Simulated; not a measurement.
A set of related cells and their volume per atom.

Cell A: ZrMo (rock salt, Fm-3m), 2 atoms in the cell; this is a structure built by hand that this text hasn't matched to a measured one; spin state with PBE: run without spin, k-point mesh 16×16×16 on the run's own vectors.
```xyz
2
Lattice="0.0000 2.7496 2.7496 2.7496 0.0000 2.7496 2.7496 2.7496 0.0000" Properties=species:S:1:pos:R:3 pbc="T T T"
Mo     0.0000     0.0000     0.0000
Zr     2.7496     2.7496     2.7496
```

Cell B: ZrMo (CsCl type, Pm-3m), 2 atoms in the cell; this is a structure built by hand that this text hasn't matched to a measured one; spin state with PBE: run without spin, k-point mesh 14×14×14 on the run's own vectors.
```xyz
2
Lattice="3.3438 0.0000 0.0000 0.0000 3.3438 0.0000 0.0000 0.0000 3.3438" Properties=species:S:1:pos:R:3 pbc="T T T"
Mo     0.0000     0.0000     0.0000
Zr     1.6719     1.6719     1.6719
```

Cell C: ZrMo (CsCl type, Pm-3m), 4 atoms in the cell; this is a structure built by hand that this text hasn't matched to a measured one; spin state with PBE: run without spin, k-point mesh 14×10×10 on the run's own vectors.
```yaml
crystal:
  lattice:
    - [0.00000, -3.34377, 0.00000]
    - [-4.72852, 0.00000, 0.00000]
    - [0.00000, 0.00000, -4.73017]
  atoms:
    - { symbol: Mo, position: [0.00000, 0.75000, 0.25003] }
    - { symbol: Mo, position: [0.00000, 0.25000, 0.74997] }
    - { symbol: Zr, position: [0.50000, 0.75000, 0.74996] }
    - { symbol: Zr, position: [0.50000, 0.25000, 0.25004] }
```

Plane-wave PAW calculations with the program, its default PAW set. Each column's cells are at rest at that level. The structures are the rest points that the relaxations reached, not proven lowest. The meshes named are those of the closing points.

Values (Å³):

```
system    PBE
------  -----
A       20.79
B       18.69
C       18.70
```

With PBE the value is highest for A. B and C are the same CsCl-type structure in two different cells, so the small difference between them is numerical.
